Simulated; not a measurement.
# C₂H₃S+: an energy map over bond length C2–H5 and angle H5–C2–C1

A grid of calculations on C2H3S, SMILES [CH+]1CS1, charge +1, to see where the energy is lowest and how it rises around there.

The runs use an electronic-structure code; RKS CAM-B3LYP-D4/def2-TZVP.

## (1) The system as given

SMILES `[CH+]1CS1`, 6 atoms, charge 1, spin multiplicity 1.

Atoms are counted from 1 here; the program's logs count them from 0.

Bond lengths: C1–C2 1.448 Å, C1–S3 1.628 Å, C1–H4 1.106 Å, C2–S3 1.923 Å, C2–H5 1.108 Å, C2–H6 1.108 Å. Angles: C2–C1–S3 77.1°, C2–C1–H4 144.2°, S3–C1–H4 138.7°, C1–C2–S3 55.6°, C1–C2–H5 119.8°, C1–C2–H6 119.8°, S3–C2–H5 115.0°, S3–C2–H6 114.9°, H5–C2–H6 116.6°, C1–S3–C2 47.2°.

As a file:

```xyz
6
C2H3S
C    -0.3267   -0.7077   -0.2665
C     0.1547    0.6112    0.0889
S     0.7234   -1.0181    0.9386
H    -1.0041   -1.2632   -0.9419
H     0.9232    1.1040   -0.5390
H    -0.4705    1.2737    0.7198
```

This geometry comes from a loose relaxation at PBE in a small basis, which is not shown.

## (3) Plan of the scan

- bond length C2–H5: 13 values from 0.911 to 1.410 Å
- angle H5–C2–C1: 13 values from 94.2 to 144.2 °

Nothing else is relaxed (all other coordinates rigid). Energies count from the relaxed molecule at the same level. Points are written as (first, second).

(The set-up runs are not shown.)

## (4) The run at (1.077 Å, 94.2°)

The input, input.yaml:

```yaml
crystal:
  periodic: [false, false, false]
  atoms:
    - { symbol: C, position_ang: [-0.322553, -0.707887, -0.261822] }
    - { symbol: C, position_ang: [0.160289, 0.605529, 0.09585] }
    - { symbol: S, position_ang: [0.70889, -0.991895, 0.918631] }
    - { symbol: H, position_ang: [-0.989761, -1.240719, -0.928689] }
    - { symbol: H, position_ang: [0.831854, 0.673918, -0.743348] }
    - { symbol: H, position_ang: [-0.462685, 1.250703, 0.705588] }
total_charge: 1
basis:
  gaussian: { orbitals: def2-TZVP }
hamiltonian:
  xc: { name: CAM-B3LYP }
  dispersion: d4
output:
  forces: true
```

On the command line:

```
$ dft run input.yaml --threads 1 --pin off --max-ram 2560MiB --backend cpu --events-out ev --progress --plain --runs-dir out
```

The session goes on with these runs: all other points of the grid.

**Question.** What will these runs give? Wanted: lowest point; highest computed point; largest force on an atom.

As calculated:

```
                       quantity                                                                           value
                   lowest point                                                  (1.077 Å, 119.2°), 0.10 kJ/mol
         highest computed point                                   (1.410 Å, 94.2°), 151 kJ/mol above the lowest
largest force on an atom (eV/Å)  0.3 at (1.077 Å, 119.2°) to 10.7 at (0.911 Å, 144.2°); 0.3 at the lowest point
        time for the whole task                                                8.8 min on 1 thread, shared host
```

The lowest computed point is at (1.077 Å, 119.2°), 0.10 kJ/mol from the relaxed molecule at the same level. The grid is coarse, so the true minimum lies between grid points and may sit elsewhere than the lowest one. It is the only kind of minimum in the scanned range. The highest computed point, (1.410 Å, 94.2°), lies 151 kJ/mol above the lowest. Round the minimum the two coordinates are nearly uncoupled.

Hardware used for the timed run behind this: one thread of Arm Neoverse V2. The machine was shared, and the program was a development build.
